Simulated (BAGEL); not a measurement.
# C4H3S (SMILES [c]1cccs1) at ROHF/6-31G(d) (density fitting with qzvpp-jkfit, spherical functions)

Aim: the energy change on altering one bond length of C4H3S at ROHF/6-31G* (density fitting with qzvpp-jkfit, spherical functions), from 2 runs. 

Program for the calculation: BAGEL 1.2.2.

2 further runs of the same task are left out: 2 that didn't finish. Runs told in other sessions of the task aren't counted.

### Step 1. The structure to begin with

C4H3S: 8 atoms, total charge 0, spin state doublet. As SMILES, `[c]1cccs1`. Geometry: relaxed at PBE0-D4/def2-TZVP.

Bond lengths: C1–C2 1.350 Å, C2–C3 1.428 Å, C3–C4 1.363 Å, C1–S5 1.688 Å, C4–S5 1.720 Å, C2–H6 1.081 Å, C3–H7 1.083 Å, C4–H8 1.080 Å. Some angles: C1–C2–C3 109.2°, C2–C1–S5 115.7°, C2–C3–C4 113.3°, C3–C4–S5 111.6°, C1–S5–C4 90.1°, C1–C2–H6 125.8°, C3–C2–H6 125.0°, C2–C3–H7 123.4°, C4–C3–H7 123.3°, C3–C4–H8 128.4°.

### Step 2. A single-point energy at ROHF/6-31G(d) (density fitting with qzvpp-jkfit, spherical functions)

The input, job.json:

```json
{ "bagel" : [

{
  "title" : "molecule",
  "basis" : "6-31gs.json",
  "df_basis" : "qzvpp-jkfit",
  "angstrom" : true,
  "geometry" : [
    { "atom" : "C", "xyz" : [      -0.858500,       1.320200,       0.270300 ] },
    { "atom" : "C", "xyz" : [       0.290400,       0.823000,       0.775800 ] },
    { "atom" : "C", "xyz" : [       0.588100,      -0.417900,       0.134800 ] },
    { "atom" : "C", "xyz" : [      -0.336000,      -0.778300,      -0.799700 ] },
    { "atom" : "S", "xyz" : [      -1.596900,       0.385100,      -0.925600 ] },
    { "atom" : "H", "xyz" : [       0.894500,       1.284900,       1.543800 ] },
    { "atom" : "H", "xyz" : [       1.461300,      -1.014100,       0.367400 ] },
    { "atom" : "H", "xyz" : [      -0.350600,      -1.660000,      -1.422700 ] }
  ]
},

{ "title" : "rohf", "nopen" : 1 },

{ "title" : "print", "file" : "orbitals.molden", "orbitals" : true }

]}
```

The basis set 6-31G* is read from a file made from the Basis Set Exchange's data (not shown).

Run with:

```
$ BAGEL_NUM_THREADS=1 BAGEL job.json > job.out
```

Output:

```text
* using 1 threads per process

  ===============================================================
  ===============================================================

  *** Geometry ***

  { "atom" : "C", "xyz" : [     -1.622330,      2.494816,      0.510793 ] },
  { "atom" : "C", "xyz" : [      0.548776,      1.555245,      1.466050 ] },
  { "atom" : "C", "xyz" : [      1.111348,     -0.789717,      0.254735 ] },
  { "atom" : "C", "xyz" : [     -0.634948,     -1.470774,     -1.511214 ] },
  { "atom" : "S", "xyz" : [     -3.017704,      0.727734,     -1.749131 ] },
  { "atom" : "H", "xyz" : [      1.690360,      2.428109,      2.917359 ] },
  { "atom" : "H", "xyz" : [      2.761457,     -1.916371,      0.694285 ] },
  { "atom" : "H", "xyz" : [     -0.662538,     -3.136945,     -2.688513 ] },

  Number of auxiliary basis functions:      482

  Since a DF basis is specified, we compute 2- and 3-index integrals:
    o Being stored without compression. Storage requirement is 0.025 GB

  Number of basis functions:       80
  Number of electrons      :       43

    * METHOD: MOLECULE                             0.26

  *** Open-shell HF ***

  === Nuclear Repulsion ===
   193.5746207242

      * DIIS with orbital gradients will be used.

  === ROHF iteration (6-31gs.json) ===
      0       -550.49689657          0.02714529           0.15
      1       -550.59388021          0.01423912           0.14
      2       -550.61421111          0.00900578           0.15
      3       -550.62559519          0.00190988           0.15
      4       -550.62666291          0.00060521           0.14
      5       -550.62690674          0.00024389           0.14
      6       -550.62694358          0.00003966           0.15
      7       -550.62696782          0.00001560           0.14
      8       -550.62696945          0.00000844           0.15
      9       -550.62696975          0.00000264           0.15
     10       -550.62696975          0.00000134           0.15
     11       -550.62696969          0.00000060           0.15
     12       -550.62696969          0.00000021           0.15
     13       -550.62696968          0.00000009           0.15
     14       -550.62696968          0.00000004           0.15
     15       -550.62696968          0.00000002           0.14
     16       -550.62696969          0.00000001           0.14
    * SCF iteration converged.

    * S^2 (ROHF) is 0.7500

    * Permanent dipole moment:
           (   -0.359234,     0.298858,    -0.058494) a.u.

    * METHOD: ROHF                                 2.65

    * METHOD: PRINT                                0.01

  ===============================================================
```

Wall time 3.3 s (1 thread of Arm Neoverse V1, shared host); peak memory 0.11 GiB.

### Step 3. The distorted shape, same level

The input, calc.json:

```json
{ "bagel": [

{
  "title": "molecule",
  "basis": "6-31gs.json",
  "df_basis": "qzvpp-jkfit",
  "angstrom": true,
  "geometry": [
    { "atom": "C", "xyz": [   -1.039713,    1.181643,    0.039921 ] },
    { "atom": "C", "xyz": [    0.109187,    0.684443,    0.545421 ] },
    { "atom": "C", "xyz": [    0.406887,   -0.556457,   -0.095579 ] },
    { "atom": "C", "xyz": [   -0.517213,   -0.916857,   -1.030079 ] },
    { "atom": "S", "xyz": [   -1.778113,    0.246543,   -1.155979 ] },
    { "atom": "H", "xyz": [    0.894500,    1.284900,    1.543800 ] },
    { "atom": "H", "xyz": [    1.280087,   -1.152657,    0.137021 ] },
    { "atom": "H", "xyz": [   -0.531813,   -1.798557,   -1.653079 ] }
  ]
},
{ "title": "rohf", "nopen": 1 },
{ "title": "print", "file": "orbitals.molden", "orbitals": true }

]}
```

The basis set 6-31G* is read from a file made from the Basis Set Exchange's data (not shown).

Run with:

```
$ BAGEL_NUM_THREADS=1 BAGEL calc.json > calc.out
```

Output:

```text
* using 1 threads per process

  ===============================================================
  ===============================================================

  *** Geometry ***

  { "atom" : "C", "xyz" : [     -1.964773,      2.232982,      0.075440 ] },
  { "atom" : "C", "xyz" : [      0.206334,      1.293410,      1.030696 ] },
  { "atom" : "C", "xyz" : [      0.768905,     -1.051551,     -0.180618 ] },
  { "atom" : "C", "xyz" : [     -0.977391,     -1.732609,     -1.946567 ] },
  { "atom" : "S", "xyz" : [     -3.360147,      0.465899,     -2.184484 ] },
  { "atom" : "H", "xyz" : [      1.690360,      2.428109,      2.917359 ] },
  { "atom" : "H", "xyz" : [      2.419014,     -2.178206,      0.258932 ] },
  { "atom" : "H", "xyz" : [     -1.004981,     -3.398780,     -3.123867 ] },

  Number of auxiliary basis functions:      482

  Since a DF basis is specified, we compute 2- and 3-index integrals:
    o Being stored without compression. Storage requirement is 0.025 GB

  Number of basis functions:       80
  Number of electrons      :       43

    * METHOD: MOLECULE                             0.26

  *** Open-shell HF ***

  === Nuclear Repulsion ===
   192.2760671475

      * DIIS with orbital gradients will be used.

  === ROHF iteration (6-31gs.json) ===
      0       -550.45164827          0.02673730           0.15
      1       -550.54807380          0.01391581           0.15
      2       -550.56784699          0.00900959           0.15
      3       -550.57897101          0.00194613           0.15
      4       -550.58008508          0.00065180           0.15
      5       -550.58034750          0.00024754           0.15
      6       -550.58038685          0.00004204           0.15
      7       -550.58041290          0.00001829           0.15
      8       -550.58041530          0.00000874           0.15
      9       -550.58041547          0.00000214           0.15
     10       -550.58041556          0.00000103           0.15
     11       -550.58041553          0.00000056           0.14
     12       -550.58041554          0.00000017           0.14
     13       -550.58041553          0.00000007           0.14
     14       -550.58041553          0.00000003           0.15
     15       -550.58041553          0.00000001           0.15
     16       -550.58041553          0.00000000           0.15
    * SCF iteration converged.

    * S^2 (ROHF) is 0.7500

    * Permanent dipole moment:
           (   -0.319354,     0.334013,    -0.004564) a.u.

    * METHOD: ROHF                                 2.66

    * METHOD: PRINT                                0.01

  ===============================================================
```

Wall time 3.3 s (1 thread of Arm Neoverse V1, shared host); peak memory 0.11 GiB.

### Step 4. Results

At ROHF/6-31G* (density fitting with qzvpp-jkfit, spherical functions):

```
                                                         quantity          value
                                        first shape: total energy  -550.62697 Eh
                                       first shape: dipole moment         1.20 D
                                                first shape: ⟨S²⟩          0.750
                                    distorted shape: total energy  -550.58042 Eh
                                   distorted shape: dipole moment         1.17 D
                                            distorted shape: ⟨S²⟩          0.750
energy change with the C2–H6 bond stretched from 1.081 to 1.405 Å       1.267 eV
```

What this shows: With the C2–H6 bond stretched from 1.081 to 1.405 Å the energy rises by 1.27 eV (29 kcal/mol). The first shape isn't relaxed at this level, so the change isn't measured from a minimum.
